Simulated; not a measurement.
# Nudged elastic band run: C₂H₄S₂

The input (input.yaml):

```yaml
crystal:
  periodic: [false, false, false]
  atoms:
    - { symbol: C, position_ang: [0.230328, 0.880295, 0.84794] }
    - { symbol: S, position_ang: [0.161839, 0.626244, -0.942397] }
    - { symbol: C, position_ang: [-0.244781, -1.047986, -1.05838] }
    - { symbol: S, position_ang: [-0.444425, -1.855695, -2.450473] }
    - { symbol: H, position_ang: [-0.741194, 0.670979, 1.316802] }
    - { symbol: H, position_ang: [0.474149, 1.940522, 0.999477] }
    - { symbol: H, position_ang: [1.018093, 0.266975, 1.306992] }
    - { symbol: H, position_ang: [-0.361911, -1.538533, -0.075762] }
basis:
  gaussian: { orbitals: def2-SVP }
hamiltonian:
  xc: pbe0
neb:
  order_check: false
  images: 9
  f_tol: 0.03
  max_iterations: 60
  final_atoms:
    - { symbol: C, position_ang: [0.11919, 0.67916171, 0.9101891] }
    - { symbol: S, position_ang: [1.22718014, -0.19830354, -0.22232444] }
    - { symbol: C, position_ang: [-1.66338083, -1.07480879, -1.69087871] }
    - { symbol: S, position_ang: [-1.57107881, -2.06716378, -2.85710986] }
    - { symbol: H, position_ang: [-0.88926036, 0.53830565, 0.49752047] }
    - { symbol: H, position_ang: [0.34118629, 1.7551023, 0.94874433] }
    - { symbol: H, position_ang: [0.14849219, 0.25277476, 1.923004] }
    - { symbol: H, position_ang: [2.37976937, 0.05773269, 0.43505412] }
  initial_path:
    images:
      - { positions_ang: [[0.230328, 0.880295, 0.84794], [0.161839, 0.626244, -0.942397], [-0.244781, -1.047986, -1.05838], [-0.444425, -1.855695, -2.450473], [-0.741194, 0.670979, 1.316802], [0.474149, 1.940522, 0.999477], [1.018093, 0.266975, 1.306992], [-0.361911, -1.538533, -0.075762]] }
      - { positions_ang: [[0.23377066, 0.87364934, 0.87973173], [0.15151173, 0.57600899, -0.9019765], [-0.28296442, -1.0957508, -0.95268305], [-0.47376162, -1.94712087, -2.32239441], [-0.74832204, 0.69481243, 1.34285397], [0.48315599, 1.94293384, 1.00682479], [1.00509698, 0.26986404, 1.35266659], [-0.27638926, -1.37159597, -0.46082411]] }
      - { positions_ang: [[0.23721331, 0.86700367, 0.91152347], [0.14118445, 0.52577398, -0.86155601], [-0.32114785, -1.14351559, -0.8469861], [-0.50309824, -2.03854673, -2.19431582], [-0.75545009, 0.71864586, 1.36890593], [0.49216297, 1.94534567, 1.01417257], [0.99210096, 0.27275308, 1.39834118], [-0.19086752, -1.20465895, -0.84588621]] }
      - { positions_ang: [[0.24065597, 0.86035801, 0.9433152], [0.13085718, 0.47553897, -0.82113551], [-0.35933127, -1.19128039, -0.74128916], [-0.53243486, -2.1299726, -2.06623724], [-0.76257813, 0.7424793, 1.3949579], [0.50116996, 1.94775751, 1.02152036], [0.97910493, 0.27564212, 1.44401577], [-0.10534577, -1.03772192, -1.23094832]] }
      - { positions_ang: [[0.24409863, 0.85371235, 0.97510693], [0.1205299, 0.42530395, -0.78071501], [-0.3975147, -1.23904518, -0.63559221], [-0.56177148, -2.22139846, -1.93815865], [-0.76970618, 0.76631273, 1.42100986], [0.51017695, 1.95016934, 1.02886814], [0.96610891, 0.27853116, 1.48969036], [-0.01982403, -0.87078489, -1.61601042]] }
      - { positions_ang: [[0.24754128, 0.84706668, 1.00689866], [0.11020263, 0.37506894, -0.74029452], [-0.43569812, -1.28680998, -0.52989526], [-0.5911081, -2.31282433, -1.81008006], [-0.77683422, 0.79014616, 1.44706183], [0.51918393, 1.95258118, 1.03621593], [0.95311289, 0.2814202, 1.53536495], [0.06569771, -0.70384786, -2.00107253]] }
      - { positions_ang: [[0.22187103, 0.81348569, 0.98755675], [0.33359813, 0.26039445, -0.6367005], [-0.68123467, -1.24440974, -0.76209195], [-0.78710224, -2.26369222, -2.01948602], [-0.79931945, 0.73977806, 1.25715356], [0.4835844, 1.9130854, 1.01872161], [0.79218875, 0.27569111, 1.61289276], [0.52851204, -0.55153175, -1.5138472]] }
      - { positions_ang: [[0.19620077, 0.77990469, 0.96821484], [0.55699363, 0.14571995, -0.53310649], [-0.92677121, -1.2020095, -0.99428864], [-0.98309638, -2.21456011, -2.22889198], [-0.82180468, 0.68940996, 1.06724528], [0.44798488, 1.87358963, 1.00122729], [0.63126461, 0.26996202, 1.69042057], [0.99132638, -0.39921564, -1.02662187]] }
      - { positions_ang: [[0.17053052, 0.7463237, 0.94887292], [0.78038914, 0.03104546, -0.42951247], [-1.17230775, -1.15960926, -1.22648533], [-1.17909052, -2.165428, -2.43829794], [-0.84428991, 0.63904186, 0.87733701], [0.41238535, 1.83409385, 0.98373297], [0.47034047, 0.26423294, 1.76794838], [1.45414071, -0.24689953, -0.53939654]] }
      - { positions_ang: [[0.14486026, 0.7127427, 0.92953101], [1.00378464, -0.08362904, -0.32591845], [-1.41784429, -1.11720903, -1.45868202], [-1.37508467, -2.11629589, -2.6477039], [-0.86677513, 0.58867375, 0.68742874], [0.37678582, 1.79459807, 0.96623865], [0.30941633, 0.25850385, 1.84547619], [1.91695504, -0.09458342, -0.05217121]] }
      - { positions_ang: [[0.11919, 0.67916171, 0.9101891], [1.22718014, -0.19830354, -0.22232444], [-1.66338083, -1.07480879, -1.69087871], [-1.57107881, -2.06716378, -2.85710986], [-0.88926036, 0.53830565, 0.49752047], [0.34118629, 1.7551023, 0.94874433], [0.14849219, 0.25277476, 1.923004], [2.37976937, 0.05773269, 0.43505412]] }
```

Run as:

```bash
$ dft run input.yaml --threads 2 --pin off --max-ram 3072MiB --backend cpu --events-out ev --progress --plain --runs-dir out
```

Output, in part (warnings, iteration lines):

```
NEB end point (image 0): max|allowed force component| = 5.156e-3 eV/Å (the criterion of neb.relax_end_points is 1.000e-2)
NEB end point (image 10): max|allowed force component| = 1.329e-2 eV/Å (the criterion of neb.relax_end_points is 1.000e-2)
NEB iter   1: max|band force component| = 2.984e3 eV/Å  barrier→ = 328.3473 eV  barrier← = 326.1882 eV  Δτ_max = 0.2000 Å  (327 SCF iters)
NEB iter   2: max|band force component| = 6.986e2 eV/Å  barrier→ = 114.5771 eV  barrier← = 112.4180 eV  Δτ_max = 0.1973 Å  (320 SCF iters)
NEB iter   3: max|band force component| = 4.780e2 eV/Å  barrier→ = 86.8385 eV  barrier← = 84.6794 eV  Δτ_max = 0.2000 Å  (296 SCF iters)
NEB iter   4: max|band force component| = 2.292e2 eV/Å  barrier→ = 44.3459 eV  barrier← = 42.1868 eV  Δτ_max = 0.1995 Å  (304 SCF iters)
NEB iter   5: max|band force component| = 1.185e2 eV/Å  barrier→ = 24.0330 eV  barrier← = 21.8738 eV  Δτ_max = 0.2000 Å  (301 SCF iters)
NEB iter   6: max|band force component| = 6.263e1 eV/Å  barrier→ = 12.7146 eV  barrier← = 10.5554 eV  Δτ_max = 0.2000 Å  (298 SCF iters)
NEB iter   7: max|band force component| = 3.278e1 eV/Å  barrier→ = 6.5696 eV  barrier← = 4.4104 eV  Δτ_max = 0.2000 Å  (304 SCF iters)
NEB iter   8: max|band force component| = 1.712e1 eV/Å  barrier→ = 5.6660 eV  barrier← = 3.5068 eV  Δτ_max = 0.2000 Å  (306 SCF iters)
NEB iter   9: max|band force component| = 1.539e1 eV/Å  barrier→ = 6.9392 eV  barrier← = 4.7801 eV  Δτ_max = 0.1020 Å  (308 SCF iters)
NEB iter  10: max|band force component| = 7.441e0 eV/Å  barrier→ = 4.3510 eV  barrier← = 2.1919 eV  Δτ_max = 0.2000 Å  (291 SCF iters)
NEB iter  11: max|band force component| = 4.676e0 eV/Å  barrier→ = 3.6218 eV  barrier← = 1.4627 eV  Δτ_max = 0.2000 Å  (301 SCF iters)
NEB iter  12: max|band force component| = 2.568e0 eV/Å  barrier→ = 3.0681 eV  barrier← = 0.9089 eV  Δτ_max = 0.2000 Å  (283 SCF iters)
NEB iter  13: max|band force component| = 2.113e0 eV/Å  barrier→ = 3.0431 eV  barrier← = 0.8839 eV  Δτ_max = 0.2000 Å  (297 SCF iters)
NEB iter  14: max|band force component| = 2.002e0 eV/Å  barrier→ = 3.2813 eV  barrier← = 1.1222 eV  Δτ_max = 0.2000 Å  (287 SCF iters)
NEB iter  15: max|band force component| = 2.059e0 eV/Å  barrier→ = 3.9177 eV  barrier← = 1.7585 eV  Δτ_max = 0.1008 Å  (284 SCF iters)
NEB iter  16: max|band force component| = 1.385e0 eV/Å  barrier→ = 4.2363 eV  barrier← = 2.0771 eV  Δτ_max = 0.1014 Å  (283 SCF iters)
NEB iter  17: max|band force component| = 1.401e0 eV/Å  barrier→ = 4.0623 eV  barrier← = 1.9031 eV  Δτ_max = 0.1011 Å  (281 SCF iters)
NEB iter  18: max|band force component| = 1.876e0 eV/Å  barrier→ = 3.8449 eV  barrier← = 1.6857 eV  Δτ_max = 0.1002 Å  (284 SCF iters)
NEB iter  19: max|band force component| = 2.255e0 eV/Å  barrier→ = 3.5683 eV  barrier← = 1.4092 eV  Δτ_max = 0.0501 Å  (277 SCF iters)
NEB iter  20: max|band force component| = 2.177e0 eV/Å  barrier→ = 3.3638 eV  barrier← = 1.2047 eV  Δτ_max = 0.1004 Å  (280 SCF iters)
NEB iter  21: max|band force component| = 1.833e0 eV/Å  barrier→ = 2.9855 eV  barrier← = 0.8264 eV  Δτ_max = 0.2000 Å  (279 SCF iters)
NEB iter  22: max|band force component| = 1.598e0 eV/Å  barrier→ = 2.5906 eV  barrier← = 0.4314 eV  Δτ_max = 0.2000 Å  (283 SCF iters)
NEB iter  23: max|band force component| = 2.503e0 eV/Å  barrier→ = 2.5433 eV  barrier← = 0.3841 eV  Δτ_max = 0.1002 Å  (287 SCF iters)
NEB iter  24: max|band force component| = 1.403e0 eV/Å  barrier→ = 2.7313 eV  barrier← = 0.5722 eV  Δτ_max = 0.2000 Å  (270 SCF iters)
NEB iter  25: max|band force component| = 2.039e0 eV/Å  barrier→ = 2.8691 eV  barrier← = 0.7099 eV  Δτ_max = 0.1010 Å  (284 SCF iters)
NEB iter  26: max|band force component| = 1.211e0 eV/Å  barrier→ = 2.7888 eV  barrier← = 0.6296 eV  Δτ_max = 0.1988 Å  (279 SCF iters)
NEB iter  27: max|band force component| = 9.976e-1 eV/Å  barrier→ = 2.7060 eV  barrier← = 0.5468 eV  Δτ_max = 0.1964 Å  (279 SCF iters)
NEB iter  28: max|band force component| = 1.667e0 eV/Å  barrier→ = 2.6154 eV  barrier← = 0.4562 eV  Δτ_max = 0.0987 Å  (285 SCF iters)
NEB iter  29: max|band force component| = 1.240e0 eV/Å  barrier→ = 2.6280 eV  barrier← = 0.4689 eV  Δτ_max = 0.1992 Å  (283 SCF iters)
NEB iter  30: max|band force component| = 9.722e-1 eV/Å  barrier→ = 2.9500 eV  barrier← = 0.7909 eV  Δτ_max = 0.1967 Å  (281 SCF iters)
NEB iter  31: max|band force component| = 1.091e0 eV/Å  barrier→ = 3.3041 eV  barrier← = 1.1450 eV  Δτ_max = 0.1985 Å  (278 SCF iters)
NEB iter  32: max|band force component| = 9.736e-1 eV/Å  barrier→ = 3.7860 eV  barrier← = 1.6269 eV  Δτ_max = 0.2000 Å  (283 SCF iters)
NEB iter  33: max|band force component| = 1.317e0 eV/Å  barrier→ = 3.2150 eV  barrier← = 1.0558 eV  Δτ_max = 0.1000 Å  (285 SCF iters)
NEB iter  34: max|band force component| = 7.768e-1 eV/Å  barrier→ = 3.0352 eV  barrier← = 0.8761 eV  Δτ_max = 0.2000 Å  (279 SCF iters)
NEB iter  35: max|band force component| = 7.295e-1 eV/Å  barrier→ = 3.0565 eV  barrier← = 0.8974 eV  Δτ_max = 0.1010 Å  (287 SCF iters)
NEB iter  36: max|band force component| = 1.124e0 eV/Å  barrier→ = 3.1728 eV  barrier← = 1.0137 eV  Δτ_max = 0.0501 Å  (285 SCF iters)
NEB iter  37: max|band force component| = 1.230e0 eV/Å  barrier→ = 3.2202 eV  barrier← = 1.0610 eV  Δτ_max = 0.1002 Å  (283 SCF iters)
NEB iter  38: max|band force component| = 1.500e0 eV/Å  barrier→ = 3.2780 eV  barrier← = 1.1189 eV  Δτ_max = 0.2000 Å  (282 SCF iters)
NEB iter  39: max|band force component| = 1.484e0 eV/Å  barrier→ = 3.2523 eV  barrier← = 1.0932 eV  Δτ_max = 0.2000 Å  (285 SCF iters)
NEB iter  40: max|band force component| = 1.223e0 eV/Å  barrier→ = 2.9806 eV  barrier← = 0.8214 eV  Δτ_max = 0.0999 Å  (284 SCF iters)
NEB iter  41: max|band force component| = 1.477e0 eV/Å  barrier→ = 2.6829 eV  barrier← = 0.5237 eV  Δτ_max = 0.1009 Å  (281 SCF iters)
NEB iter  42: max|band force component| = 1.687e0 eV/Å  barrier→ = 2.5020 eV  barrier← = 0.3428 eV  Δτ_max = 0.2000 Å  (281 SCF iters)
NEB iter  43: max|band force component| = 1.986e0 eV/Å  barrier→ = 2.4038 eV  barrier← = 0.2446 eV  Δτ_max = 0.1009 Å  (291 SCF iters)
NEB iter  44: max|band force component| = 1.503e0 eV/Å  barrier→ = 2.4140 eV  barrier← = 0.2549 eV  Δτ_max = 0.1987 Å  (280 SCF iters)
NEB iter  45: max|band force component| = 1.268e0 eV/Å  barrier→ = 2.3816 eV  barrier← = 0.2225 eV  Δτ_max = 0.1994 Å  (285 SCF iters)
NEB iter  46: max|band force component| = 1.612e0 eV/Å  barrier→ = 2.3455 eV  barrier← = 0.1864 eV  Δτ_max = 0.1009 Å  (286 SCF iters)
NEB iter  47: max|band force component| = 7.948e-1 eV/Å  barrier→ = 2.3221 eV  barrier← = 0.1630 eV  Δτ_max = 0.2000 Å  (277 SCF iters)
NEB iter  48: max|band force component| = 9.846e-1 eV/Å  barrier→ = 2.3292 eV  barrier← = 0.1700 eV  Δτ_max = 0.1004 Å  (285 SCF iters)
NEB iter  49: max|band force component| = 9.745e-1 eV/Å  barrier→ = 2.2994 eV  barrier← = 0.1403 eV  Δτ_max = 0.2000 Å  (276 SCF iters)
NEB iter  50: max|band force component| = 1.463e0 eV/Å  barrier→ = 2.2371 eV  barrier← = 0.0780 eV  Δτ_max = 0.2000 Å  (280 SCF iters)
NEB iter  51: max|band force component| = 1.853e0 eV/Å  barrier→ = 2.2117 eV  barrier← = 0.0526 eV  Δτ_max = 0.2000 Å  (279 SCF iters)
NEB iter  52: max|band force component| = 1.369e0 eV/Å  barrier→ = 2.2032 eV  barrier← = 0.0441 eV  Δτ_max = 0.1984 Å  (279 SCF iters)
NEB iter  53: max|band force component| = 1.839e0 eV/Å  barrier→ = 2.1968 eV  barrier← = 0.0376 eV  Δτ_max = 0.1996 Å  (277 SCF iters)
NEB iter  54: max|band force component| = 2.546e0 eV/Å  barrier→ = 2.6525 eV  barrier← = 0.4934 eV  Δτ_max = 0.1986 Å  (279 SCF iters)
NEB iter  55: max|band force component| = 2.933e0 eV/Å  barrier→ = 3.3291 eV  barrier← = 1.1699 eV  Δτ_max = 0.1996 Å  (282 SCF iters)
NEB iter  56: max|band force component| = 2.726e0 eV/Å  barrier→ = 3.9172 eV  barrier← = 1.7581 eV  Δτ_max = 0.2000 Å  (286 SCF iters)
NEB iter  57: max|band force component| = 2.485e0 eV/Å  barrier→ = 4.6057 eV  barrier← = 2.4465 eV  Δτ_max = 0.2000 Å  (283 SCF iters)
NEB iter  58: max|band force component| = 2.578e0 eV/Å  barrier→ = 4.8860 eV  barrier← = 2.7268 eV  Δτ_max = 0.1937 Å  (283 SCF iters)
NEB iter  59: max|band force component| = 3.037e0 eV/Å  barrier→ = 5.4246 eV  barrier← = 3.2655 eV  Δτ_max = 0.1947 Å  (281 SCF iters)
NEB iter  60: max|band force component| = 4.574e0 eV/Å  barrier→ = 5.8003 eV  barrier← = 3.6412 eV  Δτ_max = 0.1985 Å  (292 SCF iters)
Error: NEB band did not converge after 60 iterations: max|band force component| = 4.57e0 eV/Å (threshold 3.0e-2); raise `neb.max_iterations` in a new run, which can start from the last band evaluated (`neb.initial_path`, with `crystal.atoms` and `neb.final_atoms` set to its first and last images), …
```

The run ended unconverged. The band didn't meet its force threshold, so its energies are provisional: the largest band force was still 4.57 eV/Å, and over the last iterations the top moved between 4.89 and 5.80 eV. Neighbouring images lie up to 3.4 Å apart, so the band is torn or far too coarse. Inner images lie below an end point, which means an intermediate or an end that isn't the lowest structure nearby. The orbitals stay closed-shell, which can raise the energy where a bond breaks towards radicals; this wasn't checked here.

Final band (atoms are numbered from 1 in the order of the input):

| image | path coordinate (Å) | energy (kJ/mol) | S2–C3 (Å) | C3–H8 (Å) | S2–H8 (Å) |
| --- | --- | --- | --- | --- | --- |
| 0 | 0.00 | 0.0 | 1.73 | 1.10 | 2.39 |
| 1 | 2.07 | 53.4 | 1.79 | 1.10 | 2.45 |
| 2 | 4.14 | -15.3 | 1.73 | 1.10 | 2.33 |
| 3 | 6.21 | 156.6 | 1.67 | 2.45 | 2.84 |
| 4 | 8.29 | 62.6 | 1.79 | 1.09 | 2.54 |
| 5 | 10.45 | 559.6 | 1.51 | 1.60 | 2.88 |
| 6 | 13.70 | 267.2 | 1.76 | 2.58 | 2.97 |
| 7 | 17.09 | 162.9 | 1.65 | 2.50 | 3.01 |
| 8 | 20.49 | 212.2 | 4.28 | 3.38 | 1.35 |
| 9 | 23.88 | 207.1 | 3.77 | 2.53 | 1.35 |
| 10 | 27.27 | 208.3 | 3.36 | 4.71 | 1.35 |

The run took 5.2 min on 2 threads of AMD EPYC 9R45 96-Core Processor (Zen 5) (shared host), peak memory 0.19 GiB.
